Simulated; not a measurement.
# GaS (P6₃/mmc, No. 194)

These are PBE (plane waves, PAW) values and carry that method's errors.

Cell: relaxed at this level.

For GaS (P6₃/mmc, No. 194), the interlayer binding energy is 0.5 meV/Å² and the layer repeat distance is 8.889 Å. The gap between the layers is 4.252 Å.

Note: the volume lies 18 % above that of the published cell; the cell has widely spaced layers and the level no dispersion term, so their spacing and the moduli can rest on weak binding.

Spin–orbit coupling is not included.

Static lattice: no zero-point or thermal effects.

It cost very roughly 11 core-minutes of CPU time.
